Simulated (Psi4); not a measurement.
# C2H3O (acetyl radical) at UMP2/def2-SVP (density fitting, density fitting for correlation, sweep point 7), part 2 of 2

Psi4 1.11.

**3. The singlet cation at the same level**

File job.py:

```python
import psi4

psi4.set_memory(1600000000)
psi4.set_num_threads(1)
psi4.core.set_output_file('run.log', False)

mol = psi4.geometry("""
1 1
C     -0.150600     0.360900    -0.246200
C     -0.095300    -0.937800     0.496900
O      0.811800    -1.439800     1.050900
H     -0.929700     0.983800     0.196900
H      0.814100     0.875700    -0.222400
H     -0.450200     0.157100    -1.276100
symmetry c1
""")

psi4.set_options({
    'basis': 'def2-SVP',
    'puream': True,
    'scf_type': 'df',
    'num_frozen_docc': 3,
    'd_convergence': 1e-10,
    'e_convergence': 1e-10,
})

energy_value = psi4.energy("mp2")
print('E =', round(energy_value, 9))
```

On the command line:

```
$ python job.py
```

run.log:

```text
=> Loading Basis Set <=

    Name: DEF2-SVP
    Role: ORBITAL
    Keyword: BASIS

         ---------------------------------------------------------
                                   SCF
                              RHF Reference
                        1 Threads,   1525 MiB Core
         ---------------------------------------------------------

  ==> Geometry <==

    Molecular point group: c1
    Full point group: C1

    Geometry (in Angstrom), charge = 1, multiplicity = 1:

       Center              X                  Y                   Z               Mass
    ------------   -----------------  -----------------  -----------------  -----------------
         C           -0.370590667883     1.009922390039    -0.676380460817    12.000000000000
         C           -0.315290667883    -0.288777609961     0.066719539183    12.000000000000
         O            0.591809332117    -0.790777609961     0.620719539183    15.994914619570
         H           -1.149690667883     1.632822390039    -0.233280460817     1.007825032230
         H            0.594109332117     1.524722390039    -0.652580460817     1.007825032230
         H           -0.670190667883     0.806122390039    -1.706280460817     1.007825032230

  Running in c1 symmetry.

  Rotational constants: A =      2.86696  B =      0.33509  C =      0.31758 [cm^-1]
  Rotational constants: A =  85949.19031  B =  10045.62817  C =   9520.87913 [MHz]
  Nuclear repulsion =   63.255822701475459

  Charge       = 1
  Multiplicity = 1
  Electrons    = 22
  Nalpha       = 11
  Nbeta        = 11

  ==> Algorithm <==

  SCF Algorithm Type is DF.
  DIIS enabled.
  MOM disabled.
  Fractional occupation disabled.
  Guess Type is SAD.
  Energy threshold   = 1.00e-10
  Density threshold  = 1.00e-10
  Integral threshold = 1.00e-12

  ==> Primary Basis <==

  Basis Set: DEF2-SVP
    Blend: DEF2-SVP
    Number of shells: 27
    Number of basis functions: 57
    Number of Cartesian functions: 60
    Spherical Harmonics?: true
    Max angular momentum: 2

   => Loading Basis Set <=

    Name: (DEF2-SVP AUX)
    Role: JKFIT
    Keyword: DF_BASIS_SCF

  ==> Integral Setup <==

  DFHelper Memory: AOs need 0.008 GiB; user supplied 1.118 GiB.
  SCF_SUBTYPE=INCORE selected. In-core MEM_DF algorithm will be used.
  Using in-core AOs.

  ==> MemDFJK: Density-Fitted J/K Matrices <==

    J tasked:                   Yes
    K tasked:                   Yes
    wK tasked:                   No
    Memory [MiB]:              1144
    Algorithm:                 Core
    Schwarz Cutoff:           1E-12
    Mask sparsity (%):       0.0616
    Fitting Condition:        1E-10

   => Auxiliary Basis Set <=

  Basis Set: (DEF2-SVP AUX)
    Blend: DEF2-UNIVERSAL-JKFIT
    Number of shells: 93
    Number of basis functions: 281
    Number of Cartesian functions: 331
    Spherical Harmonics?: true
    Max angular momentum: 4

  Minimum eigenvalue in the overlap matrix is 4.4183900051E-03.
  Reciprocal condition number of the overlap matrix is 8.5020337793E-04.
    Using symmetric orthogonalization.

  ==> Pre-Iterations <==

  SCF Guess: Superposition of Atomic Densities via on-the-fly atomic UHF (no occupation information).

   -------------------------
    Irrep   Nso     Nmo
   -------------------------
     A         57      57
   -------------------------
    Total      57      57
   -------------------------

  ==> Iterations <==

                           Total Energy        Delta E     RMS |[F,P]|

   @DF-RHF iter SAD:  -151.35940394016691   -1.51359e+02   0.00000e+00
   @DF-RHF iter   1:  -151.73661398694878   -3.77210e-01   8.40547e-03 DIIS/ADIIS
   @DF-RHF iter   2:  -151.78618192169944   -4.95679e-02   8.09033e-03 DIIS/ADIIS
   @DF-RHF iter   3:  -151.86624095422493   -8.00590e-02   1.31837e-03 DIIS/ADIIS
   @DF-RHF iter   4:  -151.86998299546522   -3.74204e-03   4.25446e-04 DIIS/ADIIS
   @DF-RHF iter   5:  -151.87069801667624   -7.15021e-04   1.19845e-04 DIIS/ADIIS
   @DF-RHF iter   6:  -151.87079255508468   -9.45384e-05   5.10843e-05 DIIS
   @DF-RHF iter   7:  -151.87081077800855   -1.82229e-05   2.70548e-05 DIIS
   @DF-RHF iter   8:  -151.87081863717998   -7.85917e-06   9.97014e-06 DIIS
   @DF-RHF iter   9:  -151.87081980839196   -1.17121e-06   3.18146e-06 DIIS
   @DF-RHF iter  10:  -151.87081991117770   -1.02786e-07   1.05349e-06 DIIS
   @DF-RHF iter  11:  -151.87081992077211   -9.59440e-09   2.57905e-07 DIIS
   @DF-RHF iter  12:  -151.87081992122538   -4.53269e-10   4.28231e-08 DIIS
   @DF-RHF iter  13:  -151.87081992123632   -1.09424e-11   1.18150e-08 DIIS
   @DF-RHF iter  14:  -151.87081992123683   -5.11591e-13   4.11733e-09 DIIS
   @DF-RHF iter  15:  -151.87081992123697   -1.42109e-13   7.95585e-10 DIIS
   @DF-RHF iter  16:  -151.87081992123706   -8.52651e-14   2.52554e-10 DIIS
   @DF-RHF iter  17:  -151.87081992123697    8.52651e-14   5.63982e-11 DIIS
  Energy and wave function converged.

  ==> Post-Iterations <==

    Orbital Energies [Eh]
    ---------------------

    Doubly Occupied:

       1A    -20.984781     2A    -11.738062     3A    -11.553352
       4A     -1.777908     5A     -1.309551     6A     -1.069807
       7A     -0.948963     8A     -0.937509     9A     -0.931694
      10A     -0.835590    11A     -0.828548

    Virtual:

      12A     -0.260305    13A     -0.165763    14A     -0.016967
      15A      0.033272    16A      0.037031    17A      0.125143
      18A      0.139144    19A      0.334834    20A      0.373927
      21A      0.406320    22A      0.424635    23A      0.459046
      24A      0.539358    25A      0.616896    26A      0.627796
      27A      0.636164    28A      0.659725    29A      0.822901
      30A      0.852292    31A      0.978977    32A      1.022395
      33A      1.137165    34A      1.193910    35A      1.310797
      36A      1.523120    37A      1.559191    38A      1.593110
      39A      1.629277    40A      1.704284    41A      1.793276
      42A      1.796020    43A      1.898600    44A      2.003739
      45A      2.098582    46A      2.383328    47A      2.393257
      48A      2.480426    49A      2.590016    50A      2.686017
      51A      2.700551    52A      2.809344    53A      2.989140
      54A      2.991125    55A      3.222883    56A      3.334269
      57A      3.680984

    Final Occupation by Irrep:
              A
    DOCC [    11 ]
    NA   [    11 ]
    NB   [    11 ]

  @DF-RHF Final Energy:  -151.87081992123697

   => Energetics <=

    Nuclear Repulsion Energy =             63.2558227014754593
    One-Electron Energy =                -324.4217552213425506
    Two-Electron Energy =                 109.2951125986301406
    Total Energy =                       -151.8708199212369720

Computation Completed

Properties will be evaluated at   0.000000,   0.000000,   0.000000 [a0]

Properties computed using the SCF density matrix

 Multipole Moments:

 ------------------------------------------------------------------------------------
     Multipole            Electronic (a.u.)      Nuclear  (a.u.)        Total (a.u.)
 ------------------------------------------------------------------------------------

 L = 1.  Multiply by 2.5417464519 to convert [e a0] to [Debye]
 Dipole X            :          0.3248368           -1.1462802           -0.8214434
 Dipole Y            :         -2.9645793            3.7120173            0.7474380
 Dipole Z            :          1.7591021           -2.4270709           -0.6679688
 Magnitude           :                                                    1.2959997

 ------------------------------------------------------------------------------------

	total time  =          1 seconds =       0.02 minutes

  //>>>>>>>>>>>>>>>>>>>>>>>>>>>>>>>>>>>//
  //               DFMP2               //
  //<<<<<<<<<<<<<<<<<<<<<<<<<<<<<<<<<<<//

   => Loading Basis Set <=

    Name: (DEF2-SVP AUX)
    Role: RIFIT
    Keyword: DF_BASIS_MP2

	 --------------------------------------------------------
	                          DF-MP2
	      2nd-Order Density-Fitted Moller-Plesset Theory
	              RMP2 Wavefunction,   1 Threads

	 --------------------------------------------------------

   => Auxiliary Basis Set <=

  Basis Set: (DEF2-SVP AUX)
    Blend: DEF2-SVP-RI
    Number of shells: 66
    Number of basis functions: 186
    Number of Cartesian functions: 210
    Spherical Harmonics?: true
    Max angular momentum: 3

	 --------------------------------------------------------
	                 NBF =    57, NAUX =   186
	 --------------------------------------------------------
	   CLASS    FOCC     OCC    AOCC    AVIR     VIR    FVIR
	   PAIRS       3      11       8      46      46       0
	 --------------------------------------------------------

	-----------------------------------------------------------
	 ==================> DF-MP2 Energies <====================
	-----------------------------------------------------------
	 Reference Energy          =    -151.8708199212369720 [Eh]
	 Singles Energy            =      -0.0000000000000000 [Eh]
	 Same-Spin Energy          =      -0.1153603314005706 [Eh]
	 Opposite-Spin Energy      =      -0.3435342965609602 [Eh]
	 Correlation Energy        =      -0.4588946279615308 [Eh]
	 Total Energy              =    -152.3297145491985134 [Eh]
	-----------------------------------------------------------
	 ================> DF-SCS-MP2 Energies <==================
	-----------------------------------------------------------
	 SCS Same-Spin Scale       =       0.3333333333333333 [-]
	 SCS Opposite-Spin Scale   =       1.2000000000000000 [-]
	 SCS Same-Spin Energy      =      -0.0384534438001902 [Eh]
	 SCS Opposite-Spin Energy  =      -0.4122411558731523 [Eh]
	 SCS Correlation Energy    =      -0.4506945996733425 [Eh]
	 SCS Total Energy          =    -152.3215145209103127 [Eh]
	-----------------------------------------------------------

	total time  =          0 seconds =       0.00 minutes
```

On the terminal:

```text
E = -152.329714549
```

Run time: 1.6 s. Hardware: 1 thread of Intel Xeon 6975P-C (Granite Rapids), shared host; peak memory 0.19 GiB.

**4. Results**

The summary covers parts 1 to 2.

Level: UMP2/def2-SVP (density fitting, density fitting for correlation, sweep point 7), 3 core orbitals frozen.

```
                                                                 quantity          value
                                              doublet C2H3O: total energy  -152.61359 Eh
doublet C2H3O: HOMO energy (Hartree–Fock orbitals) (highest over α and β)       -9.82 eV
 doublet C2H3O: LUMO energy (Hartree–Fock orbitals) (lowest over α and β)        3.17 eV
               doublet C2H3O: correlation energy (3 core orbitals frozen)     -432.3 mEh
                         doublet C2H3O: ⟨S²⟩ of the reference determinant          0.762
                                             singlet cation: total energy  -152.32971 Eh
                      singlet cation: HOMO energy (Hartree–Fock orbitals)      -22.55 eV
                      singlet cation: LUMO energy (Hartree–Fock orbitals)       -7.08 eV
                    singlet cation: HOMO–LUMO gap (Hartree–Fock orbitals)       15.46 eV
              singlet cation: correlation energy (3 core orbitals frozen)     -458.9 mEh
                       vertical ionisation energy (to the singlet cation)       7.725 eV
```

The vertical ionisation energy comes to 7.72 eV (745 kJ/mol). 
